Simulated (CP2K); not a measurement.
# C4H7NO (2-methyloxazoline) at GFN2-xTB

Aim: the vertical ionisation energy of C4H7NO (2-methyloxazoline) at GFN2-xTB, from 2 runs. 

The results are computed with CP2K 2026.2.

## Step 1: The molecule

The species is C4H7NO (13 atoms), meant as a singlet with charge 0. SMILES: `CC1=NCCO1`. The shape is that of a GFN2-xTB optimisation.

Bond lengths: C1–C2 1.482 Å, C2–N3 1.261 Å, N3–C4 1.445 Å, C4–C5 1.551 Å, C2–O6 1.361 Å, C5–O6 1.423 Å, C1–H7 1.085 Å, C1–H8 1.088 Å, C1–H9 1.088 Å, C4–H10 1.092 Å, C4–H11 1.092 Å, C5–H12 1.093 Å, C5–H13 1.093 Å. Some angles: C1–C2–N3 125.8°, C1–C2–O6 116.9°, N3–C2–O6 117.3°, C2–N3–C4 108.2°, N3–C4–C5 103.9°, C4–C5–O6 103.9°, C2–O6–C5 106.7°, C2–C1–H7 109.3°, C2–C1–H8 109.6°, C2–C1–H9 109.6°.

## Step 2: Energy and forces at GFN2-xTB

Input file mol.inp:

```
&GLOBAL
    PROJECT_NAME mol
    RUN_TYPE ENERGY_FORCE
    PRINT_LEVEL MEDIUM
&END GLOBAL

&FORCE_EVAL
    METHOD QUICKSTEP
    &DFT
        CHARGE 0
        MULTIPLICITY 1
        &QS
            METHOD XTB
            EPS_DEFAULT 1.0E-10
            &XTB
                GFN_TYPE TBLITE
                &TBLITE
                    METHOD GFN2
                &END TBLITE
                CHECK_ATOMIC_CHARGES F
            &END XTB
        &END QS
        &POISSON
            PERIODIC NONE
            POISSON_SOLVER ANALYTIC
        &END POISSON
        &SCF
            SCF_GUESS ATOMIC
            EPS_SCF 1.0E-07
            MAX_SCF 150
            ADDED_MOS 2
            &DIAGONALIZATION
                ALGORITHM STANDARD
            &END DIAGONALIZATION
            &MIXING
                METHOD DIRECT_P_MIXING
                ALPHA 0.4
            &END MIXING
            &SMEAR ON
                METHOD FERMI_DIRAC
                ELECTRONIC_TEMPERATURE [K] 300
            &END SMEAR
        &END SCF
        &PRINT
            &MOMENTS
                PERIODIC F
                REFERENCE COM
                MAX_MOMENT 1
            &END MOMENTS
            &MO ON
                ENERGIES T
                OCCUPATION_NUMBERS T
                NDIGITS 6
                &EACH
                    QS_SCF 0
                &END EACH
                ADD_LAST NUMERIC
            &END MO
            &HIRSHFELD OFF
            &END HIRSHFELD
        &END PRINT
    &END DFT
    &SUBSYS
        &CELL
            ABC [angstrom] 12.7 11.9 12.4
            PERIODIC NONE
        &END CELL
        &COORD
            C     -1.361500    -0.823920     1.442440
            C     -0.387960    -0.325160     0.441880
            N      0.517610    -1.008130    -0.110210
            C      1.241620    -0.147730    -1.018380
            C      0.538940     1.227230    -0.868760
            O     -0.483790     0.986050     0.090870
            H     -1.194140    -1.882560     1.609400
            H     -2.374400    -0.657980     1.081650
            H     -1.240570    -0.276300     2.374980
            H      2.294470    -0.119150    -0.730140
            H      1.172070    -0.549370    -2.031330
            H      0.074710     1.570840    -1.796620
            H      1.202930     2.006200    -0.485790
        &END COORD
        &TOPOLOGY
            &CENTER_COORDINATES
            &END CENTER_COORDINATES
        &END TOPOLOGY
    &END SUBSYS
    &PRINT
        &FORCES ON
        &END FORCES
    &END PRINT
&END FORCE_EVAL
```

Launch:

```console
$ OMP_NUM_THREADS=1 cp2k.psmp mol.inp > mol.out
```

Standard output:

```text
CP2K| version string:                                       CP2K version 2026.2
[...]
 GLOBAL| Method name                                                        CP2K
[...]
 GLOBAL| Run type                                                   ENERGY_FORCE
[...]
                             - Atoms:                                         13
[...]
                             - Spherical basis functions:                     31
[...]
 Number of electrons:                                                         34
[...]
  *** SCF run converged in    16 steps ***
[...]
  Fermi energy:                                                -0.24228871248299
[...]
 TB_DIPOLE| Moment [Debye]         -0.13754673       0.16783582       0.06119193
 TB_DIPOLE| Derivative [a.u.]       0.00000000       0.00000000       0.00000000
[...]
 ENERGY| Total FORCE_EVAL ( QS ) energy [hartree]            -19.125841320934082
 FORCES| Atomic forces [hartree/bohr]
 FORCES|   Atom     x               y               z               |f|
 FORCES|      1  1.15749325E-04 -1.25498494E-04 -1.62468898E-05   1.71498513E-04
 FORCES|      2 -2.60894688E-04  3.19350930E-05  1.82248731E-04   3.19844475E-04
 FORCES|      3  2.16417285E-04 -2.37411441E-04 -2.14510659E-04   3.86284165E-04
 FORCES|      4 -1.24300673E-04 -3.81975673E-05  1.72186384E-04   2.15772710E-04
 FORCES|      5 -5.33207372E-06 -5.96716959E-05 -6.30551356E-05   8.69775398E-05
 FORCES|      6 -1.70129285E-04  2.23636165E-04  9.27037525E-05   2.95890340E-04
 FORCES|      7  5.00735557E-05  3.42878710E-05  3.61499222E-05   7.06387709E-05
 FORCES|      8 -7.01522406E-05  3.97095075E-05 -5.47234842E-05   9.74312146E-05
 FORCES|      9  1.10663361E-05  2.83363744E-05  4.18592411E-05   5.17456276E-05
 FORCES|     10  9.05560158E-05  4.87751862E-05  5.39026580E-05   1.16124534E-04
 FORCES|     11  3.07312327E-05 -8.97975439E-05 -1.62421837E-04   1.88119272E-04
 FORCES|     12 -1.74357050E-05  7.08488744E-05 -1.33709588E-04   1.52321439E-04
 FORCES|     13  1.33650915E-04  7.30476713E-05  6.56169037E-05   1.65843623E-04
[...]
```

Run time: 1.1 s. Hardware: 1 thread of Intel Xeon Platinum 8488C (Sapphire Rapids), shared host; peak memory 0.19 GiB.

## Step 3: The doublet cation

Input file molecule.inp:

```
&GLOBAL
   PROJECT molecule
   RUN_TYPE ENERGY_FORCE
   PRINT_LEVEL MEDIUM
&END GLOBAL

&FORCE_EVAL
   METHOD QS
   &DFT
      CHARGE 1
      MULTIPLICITY 2
      UNRESTRICTED_KOHN_SHAM T
      # Quickstep
      &QS
         METHOD XTB
         EPS_DEFAULT 1.0E-10
         &XTB
            GFN_TYPE TBLITE
            &TBLITE
               METHOD GFN2
            &END TBLITE
            CHECK_ATOMIC_CHARGES F
         &END XTB
      &END QS
      &POISSON
         PERIODIC NONE
         POISSON_SOLVER ANALYTIC
      &END POISSON
      &SCF
         SCF_GUESS ATOMIC
         EPS_SCF 1.0E-07
         MAX_SCF 150
         ADDED_MOS 2
         &DIAGONALIZATION
            ALGORITHM STANDARD
         &END DIAGONALIZATION
         &MIXING
            METHOD DIRECT_P_MIXING
            ALPHA 0.4
         &END MIXING
      &END SCF
      &PRINT
         &MOMENTS
            PERIODIC F
            REFERENCE COM
            MAX_MOMENT 1
         &END MOMENTS
         &MO ON
            ENERGIES T
            OCCUPATION_NUMBERS T
            NDIGITS 6
            &EACH
               QS_SCF 0
            &END EACH
            ADD_LAST NUMERIC
         &END MO
         &HIRSHFELD OFF
         &END HIRSHFELD
      &END PRINT
   &END DFT
   # structure
   &SUBSYS
      &CELL
         ABC [angstrom] 12.7 11.9 12.4
         PERIODIC NONE
      &END CELL
      &COORD
         C     -1.361500    -0.823920     1.442440
         C     -0.387960    -0.325160     0.441880
         N      0.517610    -1.008130    -0.110210
         C      1.241620    -0.147730    -1.018380
         C      0.538940     1.227230    -0.868760
         O     -0.483790     0.986050     0.090870
         H     -1.194140    -1.882560     1.609400
         H     -2.374400    -0.657980     1.081650
         H     -1.240570    -0.276300     2.374980
         H      2.294470    -0.119150    -0.730140
         H      1.172070    -0.549370    -2.031330
         H      0.074710     1.570840    -1.796620
         H      1.202930     2.006200    -0.485790
      &END COORD
      &TOPOLOGY
         &CENTER_COORDINATES
         &END CENTER_COORDINATES
      &END TOPOLOGY
   &END SUBSYS
   &PRINT
      &FORCES ON
      &END FORCES
   &END PRINT
&END FORCE_EVAL
```

Launch:

```console
$ OMP_NUM_THREADS=1 cp2k.psmp molecule.inp > molecule.out
```

Standard output:

```text
CP2K| version string:                                       CP2K version 2026.2
[...]
 GLOBAL| Method name                                                        CP2K
[...]
 GLOBAL| Run type                                                   ENERGY_FORCE
[...]
                             - Atoms:                                         13
[...]
                             - Spherical basis functions:                     31
[...]
 Number of electrons:                                                         17
[...]
  *** SCF run converged in    21 steps ***
[...]
  Fermi energy:                                                -0.61885467906335
[...]
 TB_DIPOLE| Moment [Debye]          1.18254174       0.63644216      -1.21843785
 TB_DIPOLE| Derivative [a.u.]       0.00000000       0.00000000       0.00000000
[...]
 ENERGY| Total FORCE_EVAL ( QS ) energy [hartree]            -18.619894780921580
 FORCES| Atomic forces [hartree/bohr]
 FORCES|   Atom     x               y               z               |f|
 FORCES|      1  1.14653521E-02 -1.39884410E-03 -1.00234601E-02   1.52931624E-02
 FORCES|      2 -4.91758282E-02  3.40989323E-02  3.10731857E-02   6.74280516E-02
 FORCES|      3  4.14032123E-02  2.85901038E-03 -3.65621689E-02   5.53099640E-02
 FORCES|      4 -2.24471132E-02 -1.04308563E-03  1.97780855E-02   2.99354904E-02
 FORCES|      5 -5.12447397E-03 -1.51117822E-02  9.32698525E-03   1.84829340E-02
 FORCES|      6  1.91794577E-02 -2.18405114E-02 -9.30117516E-03   3.05183780E-02
 FORCES|      7 -2.67421501E-04 -1.46652631E-03  9.52643411E-04   1.76910801E-03
 FORCES|      8 -1.93001729E-03  1.58368729E-03  1.36987018E-03   2.84773182E-03
 FORCES|      9 -1.92576079E-03  1.38235111E-03  1.30652674E-03   2.70674367E-03
 FORCES|     10  4.68374779E-03 -3.60347134E-03 -2.26552822E-03   6.32891122E-03
 FORCES|     11  4.19621464E-03 -3.86908868E-03 -2.97503766E-03   6.43652963E-03
 FORCES|     12 -5.82766887E-04  4.03077303E-03 -1.97291325E-03   4.52538784E-03
 FORCES|     13  5.25397409E-04  4.37855551E-03 -7.07013532E-04   4.46628021E-03
[...]
```

It took 1.3 s on 1 thread of Intel Xeon Platinum 8488C (Sapphire Rapids), shared host; peak memory 0.19 GiB.

## Step 4: Summary of results

Level: GFN2-xTB.

| quantity | value |
| --- | --- |
| singlet C4H7NO: total energy | -19.12584 Eh |
| singlet C4H7NO: dipole moment (from atomic charges alone) | 0.23 D |
| singlet C4H7NO: HOMO energy | -10.65 eV |
| singlet C4H7NO: LUMO energy | -5.71 eV |
| singlet C4H7NO: HOMO–LUMO gap | 4.94 eV |
| singlet C4H7NO: largest force on an atom | 0.020 eV/Å |
| doublet cation: total energy | -18.61989 Eh |
| doublet cation: HOMO energy (highest over α and β) | -16.91 eV |
| doublet cation: LUMO energy (lowest over α and β) | -16.77 eV |
| doublet cation: largest force on an atom | 3.467 eV/Å |
| vertical ionisation energy (to the doublet cation) | 13.768 eV |

What this shows: The vertical ionisation energy comes to 13.77 eV (1328 kJ/mol). No empirical shift is applied, and without it xTB methods put this difference several eV too high. The dipole (singlet C4H7NO) comes from point charges on the atoms alone, without atomic dipoles, so it is partial.
